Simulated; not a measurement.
## C3H3NO: which of these isomers lies lowest?

2 of its isomers, all singlets with charge 0: A = oxazole `c1cocn1`; B = `CC(=O)C#N`.

Shapes, held fixed at every level: PBE0-D4/def2-TZVP. Programs: an electronic-structure code.

A:

```xyz
8

C    -0.0619    0.9296    0.3956
C     1.0034    0.1963    0.0141
O     0.5436   -0.9910   -0.4596
C    -0.7922   -0.9045   -0.3352
N    -1.2141    0.2029    0.1628
H    -0.0863    1.9209    0.8182
H     2.0691    0.3452    0.0073
H    -1.3692   -1.7566   -0.6591
```

B:

```xyz
8

C    -0.3522   -0.5785    0.6994
C     0.6321    0.0052   -0.2586
O     1.7737   -0.3381   -0.3854
C     0.0996    1.0984   -1.0998
N    -0.3335    1.9465   -1.7444
H    -0.7264    0.2048    1.3647
H     0.1212   -1.3719    1.2743
H    -1.2144   -0.9665    0.1499
```

Electronic energies in kJ/mol, without zero-point or thermal terms.

(1) Which isomer should be the most stable, and roughly by how much?

## Answers

(1) A < B in rising energy, over a span of 12 kJ/mol, by CCSD(T)/CBS estimate. HF/def2-SVP, CCSD(T)/def2-SVP, CCSD/def2-SVP put B lowest. The B − A difference spans -12.1 to +85.0 kJ/mol over the levels. The CBS estimate extrapolates MP2 from def2-TZVPP and def2-QZVPP and adds CCSD(T) − MP2 in the triple-zeta set, cores frozen.

| level | kind | B − A |
| --- | --- | --- |
| HF/def2-SVP | Hartree–Fock | -12.1 |
| SPW92/def2-TZVPP | LDA | +85.0 |
| BHLYP-D4/def2-TZVPP | global hybrid | +15.4 |
| PBE0-D4/def2-TZVPP | global hybrid | +39.3 |
| MP2/def2-TZVPP | perturbation theory | +10.2 |
| CCSD(T)/def2-SVP | coupled cluster or CI | -3.2 |
| CCSD/def2-SVP | coupled cluster or CI | -6.0 |
| CCSD(T)/CBS estimate | coupled cluster or CI | +12.1 |

Timing: 12 of the runs behind this (inputs of 8 atoms) needed 0.95 s to 1.9 min of wall time each (median 3.2 s), on 2 threads of AMD EPYC 7R13 (where recorded), plus one NVIDIA H100 GPU for 2 of the runs. Among them: PBE0-D4/def2-TZVPP single point (2 runs), 2.1 to 2.9 s each on 2 threads; PBE0-D4/def2-TZVP vibrational analysis (2 runs), 73 s to 1.9 min each on 2 threads, plus one NVIDIA H100 GPU for one of the runs. This isn't a like-for-like benchmark. Some hosts and some GPUs were shared, so the times are rough. The program was a development build.
